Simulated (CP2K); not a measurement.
# CHClF2 (difluorochloromethane) at PM3

Aim: the vertical singlet–triplet gap of CHClF2 (difluorochloromethane) at PM3, from 2 runs. 

The results are computed with CP2K 2026.2.

8 further runs of the same task are left out: 6 that didn't finish, 2 set aside as unsound or not needed.

## Step 1: The molecule

CHClF2: 5 atoms, total charge 0, spin state singlet. SMILES: `FC(F)Cl`. The coordinates come from a PBE0-D4/def2-TZVP relaxation.

Bond lengths: F1–C2 1.334 Å, C2–F3 1.334 Å, C2–Cl4 1.763 Å, C2–H5 1.090 Å. Angles: F1–C2–F3 108.3°, F1–C2–Cl4 109.7°, F3–C2–Cl4 109.7°, F1–C2–H5 110.0°, F3–C2–H5 110.0°, Cl4–C2–H5 109.0°.

## Step 2: The energy at PM3

Input file mol.inp:

```
&GLOBAL
  PROJECT mol
  RUN_TYPE ENERGY
  PRINT_LEVEL MEDIUM
&END GLOBAL

&FORCE_EVAL
  METHOD QS
  &DFT
    &QS
      METHOD PM3
      EPS_DEFAULT 1.0E-10
      &SE
        &COULOMB
          CUTOFF [angstrom] 50
          RC_RANGE [angstrom] 0
        &END COULOMB
        &EXCHANGE
          CUTOFF [angstrom] 50
          RC_RANGE [angstrom] 0
        &END EXCHANGE
      &END SE
    &END QS
    &POISSON
      PERIODIC NONE
      POISSON_SOLVER ANALYTIC
    &END POISSON
    &SCF
      SCF_GUESS ATOMIC
      EPS_SCF 1.0E-07
      MAX_SCF 150
      ADDED_MOS 8
      &DIAGONALIZATION
        ALGORITHM STANDARD
      &END DIAGONALIZATION
      &MIXING
        METHOD DIRECT_P_MIXING
        ALPHA 0.4
      &END MIXING
    &END SCF
    &PRINT
      &MOMENTS
        PERIODIC F
        REFERENCE COM
        MAX_MOMENT 1
      &END MOMENTS
      &MO ON
        ENERGIES T
        OCCUPATION_NUMBERS T
        NDIGITS 6
        &EACH
          QS_SCF 0
        &END EACH
        ADD_LAST NUMERIC
      &END MO
      &HIRSHFELD OFF
      &END HIRSHFELD
    &END PRINT
  &END DFT
  &SUBSYS
    &CELL
      ABC 18.4 17.8 18
      PERIODIC NONE
    &END CELL
    &COORD
      F      0.038900    -0.568100     1.222300
      C      0.109400     0.023600     0.028300
      F      0.844200    -0.745900    -0.776900
      Cl    -1.511000     0.208900    -0.640800
      H      0.568600     1.007800     0.125800
    &END COORD
    &TOPOLOGY
      &CENTER_COORDINATES
      &END CENTER_COORDINATES
    &END TOPOLOGY
  &END SUBSYS
&END FORCE_EVAL
```

Launch:

```bash
OMP_NUM_THREADS=1 cp2k.psmp mol.inp > mol.out
```

The program printed:

```text
CP2K| version string:                                       CP2K version 2026.2
 CP2K| Input file name                                                   mol.inp

 GLOBAL| Basis set file name                                           BASIS_SET
 GLOBAL| Potential file name                                           POTENTIAL
 GLOBAL| Coordinate file name                                      __STD_INPUT__
 GLOBAL| Method name                                                        CP2K
 GLOBAL| Project name                                                        mol
 GLOBAL| Run type                                                         ENERGY
 GLOBAL| FFT library                                                       FFTW3
 GLOBAL| Diagonalization library                                       ScaLAPACK
 GLOBAL| Global print level                                               MEDIUM
 GLOBAL| Total number of message passing processes                             1
 GLOBAL| Number of threads for this process                                    1
 GLOBAL| CPU model name                                                  UNKNOWN

 CELL| Volume [angstrom^3]:                                          5895.360000
 CELL| Vector a [angstrom]:      18.400     0.000     0.000   |a| =    18.400000
 CELL| Vector b [angstrom]:       0.000    17.800     0.000   |b| =    17.800000
 CELL| Vector c [angstrom]:       0.000     0.000    18.000   |c| =    18.000000
 CELL| Angle (b,c), alpha [degree]:                                    90.000000
 CELL| Angle (a,c), beta  [degree]:                                    90.000000
 CELL| Angle (a,b), gamma [degree]:                                    90.000000
 CELL| Numerically orthorhombic:                                             YES
 CELL| Periodicity                                                          NONE

 GENERATE|  Preliminary Number of Bonds generated:                             0
 GENERATE|  Achieved consistency in connectivity generation.

                                   2008 - 2015

 SEMIEMPIRICAL|                             Coulomb Integral cutoff/taper values
 SEMIEMPIRICAL| Cutoff [a.u.]                                             94.486
 SEMIEMPIRICAL| Taper  [a.u.]                                             94.486
 SEMIEMPIRICAL| Range  [a.u.]                                              0.000

 SEMIEMPIRICAL|                            Exchange Integral cutoff/taper values
 SEMIEMPIRICAL| Cutoff [a.u.]                                             94.486
 SEMIEMPIRICAL| Taper  [a.u.]                                             94.486
 SEMIEMPIRICAL| Range  [a.u.]                                              0.000

 *** WARNING in qs_environment.F:2210 :: More added MOs requested than     ***
 *** available. The full set of unoccupied MOs will be used. Use           ***
 *** 'ADDED_MOS -1' to always use all available MOs and to get rid of this ***
 *** warning.                                                              ***

 ATOMIC KIND INFORMATION

  1. Atomic kind: F                                     Number of atoms:       2

     Orbital Basis Set                                           Fluorine_STO-6G

       Number of orbital shell sets:                                           2
       Number of orbital shells:                                               2
       Number of primitive Cartesian functions:                               12
       Number of Cartesian basis functions:                                    4
       Number of spherical basis functions:                                    4
       Norm type:                                                              2

     AE Potential information for                                       Fluorine
       Gaussian exponent of the core charge distribution:               3.858025
       Electronic configuration (s p d ...):                       2   5   0   0

  2. Atomic kind: C                                     Number of atoms:       1

     Orbital Basis Set                                             Carbon_STO-6G

       Number of orbital shell sets:                                           2
       Number of orbital shells:                                               2
       Number of primitive Cartesian functions:                               12
       Number of Cartesian basis functions:                                    4
       Number of spherical basis functions:                                    4
       Norm type:                                                              2

     AE Potential information for                                         Carbon
       Gaussian exponent of the core charge distribution:               3.373250
       Electronic configuration (s p d ...):                       2   2   0   0

  3. Atomic kind: Cl                                    Number of atoms:       1

     Orbital Basis Set                                           Chlorine_STO-6G

       Number of orbital shell sets:                                           2
       Number of orbital shells:                                               2
       Number of primitive Cartesian functions:                               12
       Number of Cartesian basis functions:                                    4
       Number of spherical basis functions:                                    4
       Norm type:                                                              2

     AE Potential information for                                       Chlorine
       Gaussian exponent of the core charge distribution:               2.040608
       Electronic configuration (s p d ...):                       2   5   0   0

  4. Atomic kind: H                                     Number of atoms:       1

     Orbital Basis Set                                           Hydrogen_STO-6G

       Number of orbital shell sets:                                           1
       Number of orbital shells:                                               1
       Number of primitive Cartesian functions:                                6
       Number of Cartesian basis functions:                                    1
       Number of spherical basis functions:                                    1
       Norm type:                                                              2

     AE Potential information for                                       Hydrogen
       Gaussian exponent of the core charge distribution:              12.500000
       Electronic configuration (s p d ...):                       1   0   0   0

 MOLECULE KIND INFORMATION

 All atoms are their own molecule, skipping detailed information

 TOTAL NUMBERS AND MAXIMUM NUMBERS

  Total number of            - Atomic kinds:                                   4
                             - Atoms:                                          5
                             - Shell sets:                                     9
                             - Shells:                                         9
                             - Primitive Cartesian functions:                 54
                             - Cartesian basis functions:                     17
                             - Spherical basis functions:                     17

  Maximum angular momentum of the orbital basis functions:                     1

 MODULE QUICKSTEP: ATOMIC COORDINATES IN ANGSTROM

   Atom Kind Element         X             Y             Z       Z(eff)     Mass
      1    1 F     9      9.572300      8.200950      9.999600   7.0000  18.9984
      2    2 C     6      9.642800      8.792650      8.805600   4.0000  12.0107
      3    1 F     9     10.377600      8.023150      8.000400   7.0000  18.9984
      4    3 Cl   17      8.022400      8.977950      8.136500   7.0000  35.4530
      5    4 H     1     10.102000      9.776850      8.903100   1.0000   1.0079

 SCF PARAMETERS         Density guess:                                    ATOMIC
                        --------------------------------------------------------
                        max_scf:                                             150
                        max_scf_history:                                       0
                        max_diis:                                              4
                        --------------------------------------------------------
                        eps_scf:                                        1.00E-07
                        eps_scf_history:                                0.00E+00
                        eps_diis:                                       1.00E-01
                        eps_eigval:                                     1.00E-05
                        --------------------------------------------------------
                        level_shift [a.u.]:                             0.000000
                        added MOs                                         4    0
                        --------------------------------------------------------
                        Mixing method:                           DIRECT_P_MIXING
                        --------------------------------------------------------
                        No outer SCF

 PW_GRID| Information for grid number                                          1
 PW_GRID| Cutoff [a.u.]                                                      1.0
 PW_GRID| spherical cutoff:                                                   NO
 PW_GRID|   Bounds   1             -7       7                Points:          15
 PW_GRID|   Bounds   2             -7       7                Points:          15
 PW_GRID|   Bounds   3             -7       7                Points:          15
 PW_GRID| Volume element (a.u.^3)   11.79         Volume (a.u.^3)     39783.8618
 PW_GRID| Grid span                                                    FULLSPACE

 POISSON| Solver                                                        ANALYTIC
 POISSON| Periodicity                                                       NONE

 Extrapolation method: initial_guess

 Number of electrons:                                                         26
 Number of occupied orbitals:                                                 13
 Number of molecular orbitals:                                                17

 Number of orbital functions:                                                 17
 Number of independent orbital functions:                                     17

 SCF WAVEFUNCTION OPTIMIZATION

  Step     Update method      Time    Convergence         Total energy    Change
  ------------------------------------------------------------------------------
     1 P_Mix/Diag. 0.40E+00    0.0     0.73662007       -45.4727912644 -4.55E+01
     2 P_Mix/Diag. 0.40E+00    0.0     0.39618209       -46.6523823800 -1.18E+00
     3 P_Mix/Diag. 0.40E+00    0.0     0.26672559       -47.4740208783 -8.22E-01
     4 P_Mix/Diag. 0.40E+00    0.0     0.17954243       -48.0179020279 -5.44E-01
     5 P_Mix/Diag. 0.40E+00    0.0     0.12374463       -48.3668912158 -3.49E-01
     6 P_Mix/Diag. 0.40E+00    0.0     0.10095912       -48.5865880548 -2.20E-01
     7 P_Mix/Diag. 0.40E+00    0.0     0.08200072       -48.7232679572 -1.37E-01
     8 DIIS/Diag.  0.82E-02    0.0     0.14144906       -48.8076825557 -8.44E-02
     9 P_Mix/Diag. 0.40E+00    0.0     0.00176019       -48.9417880826 -1.34E-01
    10 DIIS/Diag.  0.20E-03    0.0     0.00217201       -48.9417902317 -2.15E-06
    11 DIIS/Diag.  0.37E-03    0.0     0.00056460       -48.9417964526 -6.22E-06
    12 DIIS/Diag.  0.39E-03    0.0     0.00103035       -48.9417961627  2.90E-07
    13 DIIS/Diag.  0.56E-03    0.0     0.00052469       -48.9417938130  2.35E-06
    14 DIIS/Diag.  0.47E-03    0.0     0.00295158       -48.9417950448 -1.23E-06
    15 DIIS/Diag.  0.23E-04    0.0     0.00009075       -48.9417982267 -3.18E-06
    16 DIIS/Diag.  0.27E-05    0.0     0.00000807       -48.9417982312 -4.49E-09
    17 DIIS/Diag.  0.62E-06    0.0     0.00000241       -48.9417982312 -4.64E-11
    18 DIIS/Diag.  0.42E-06    0.0     0.00000042       -48.9417982312 -5.57E-12
    19 DIIS/Diag.  0.36E-06    0.0     0.00000034       -48.9417982312 -7.67E-13
    20 DIIS/Diag.  0.31E-06    0.0     0.00000082       -48.9417982312 -3.84E-13
    21 DIIS/Diag.  0.19E-06    0.0     0.00000027       -48.9417982312 -6.61E-13
    22 DIIS/Diag.  0.21E-06    0.0     0.00000024       -48.9417982312  9.95E-14
    23 DIIS/Diag.  0.18E-06    0.0     0.00000021       -48.9417982312 -1.85E-13
    24 DIIS/Diag.  0.15E-06    0.0     0.00000019       -48.9417982312 -7.82E-14
    25 DIIS/Diag.  0.12E-06    0.0     0.00000008       -48.9417982312 -8.53E-14

  *** SCF run converged in    25 steps ***

  Core-core repulsion energy [eV]:                           1595.10135667621853
  Core Hamiltonian energy [eV]:                             -2211.44649906173390
  Two-electron integral energy [eV]:                        -1430.85783182854675
  Electronic energy [eV]:                                   -2926.87541497600751

  Total energy [eV]:                                        -1331.77405829978852

  Atomic reference energy [eV]:                              1327.09779257707100
  Heat of formation [kcal/mol]:                              -107.83725791732692

 MO| EIGENVALUES AND OCCUPATION NUMBERS
 MO|
 MO|  Index      Eigenvalue [a.u.]        Eigenvalue [eV]             Occupation
 MO|      1              -2.050879             -55.807253               2.000000
 MO|      2              -1.171836             -31.887281               2.000000
 MO|      3              -0.900708             -24.509514               2.000000
 MO|      4              -0.769800             -20.947317               2.000000
 MO|      5              -0.724803             -19.722903               2.000000
 MO|      6              -0.709702             -19.311961               2.000000
 MO|      7              -0.691690             -18.821833               2.000000
 MO|      8              -0.629230             -17.122207               2.000000
 MO|      9              -0.603769             -16.429391               2.000000
 MO|     10              -0.573138             -15.595870               2.000000
 MO|     11              -0.488507             -13.292945               2.000000
 MO|     12              -0.422795             -11.504829               2.000000
 MO|     13              -0.417378             -11.357441               2.000000
 MO|     14               0.001667               0.045359               0.000000
 MO|     15               0.069427               1.889218               0.000000
 MO|     16               0.099511               2.707843               0.000000
 MO|     17               0.103725               2.822490               0.000000
 MO| Sum:                                                              26.000000
 MO| E(Fermi):           -0.417378 a.u.        -11.357441 eV
 MO| Band gap:            0.419045 a.u.         11.402800 eV

 POPULATION ANALYSIS

  # Atom   Element   Kind        Atomic population                    Net charge
       1      F         1                 7.122100                     -0.122100
       3      F         1                 7.122030                     -0.122030
       2      C         2                 3.810084                      0.189916
       4      Cl        3                 7.021432                     -0.021432
       5      H         4                 0.924353                      0.075647
 # Total charge                          26.000000                     -0.000000

 SE_DIPOLE| Dipole type                                             non-periodic
 SE_DIPOLE| Moment [a.u.]          -0.12873547      -0.52797670      -0.00471231
 SE_DIPOLE| Moment [Debye]         -0.32721291      -1.34198279      -0.01197748
 SE_DIPOLE| Derivative [a.u.]       0.00000000       0.00000000       0.00000000

 ENERGY| Total FORCE_EVAL ( QS ) energy [hartree]            -48.941798231217547

 MEMORY| Estimated peak process memory [MiB]                                 138

 -------------------------------------------------------------------------------
 ----                             MULTIGRID INFO                            ----
 -------------------------------------------------------------------------------
 total grid count     :          1806              cutoff [a.u.]            1.00

 -------------------------------------------------------------------------------
 -                                                                             -
 -                                T I M I N G                                  -
 -                                                                             -
 -------------------------------------------------------------------------------
 SUBROUTINE                       CALLS  ASD         SELF TIME        TOTAL TIME
                                MAXIMUM       AVERAGE  MAXIMUM  AVERAGE  MAXIMUM
 CP2K                                 1  1.0    0.003    0.003    0.040    0.040
 qs_energies                          1  2.0    0.000    0.000    0.033    0.033
 scf_env_do_scf                       1  3.0    0.000    0.000    0.032    0.032
 scf_env_do_scf_inner_loop           25  4.0    0.001    0.001    0.032    0.032
 qs_scf_new_mos                      25  5.0    0.000    0.000    0.022    0.022
 calculate_dm_sparse                 25  6.0    0.000    0.000    0.014    0.014
 cp_dbcsr_plus_fm_fm_t               25  7.0    0.000    0.000    0.014    0.014
 dbcsr_multiply_generic              25  8.0    0.001    0.001    0.011    0.011
 qs_ks_update_qs_env                 25  5.0    0.000    0.000    0.006    0.006
 rebuild_ks_matrix                   25  6.0    0.000    0.000    0.006    0.006
 build_se_fock_matrix                25  7.0    0.000    0.000    0.006    0.006
 make_m2s                            50  9.0    0.000    0.000    0.006    0.006
 build_fock_matrix_coulomb           25  8.0    0.001    0.001    0.005    0.005
 dbcsr_finalize                     438 10.2    0.001    0.001    0.004    0.004
 qs_init_subsys                       1  2.0    0.001    0.001    0.003    0.003
 -------------------------------------------------------------------------------

 -------------------------------------------------------------------------------
```

Run time: 0.28 s. Hardware: 1 thread of Arm Neoverse V1, shared host.

(Continued in part 2 of 2.)
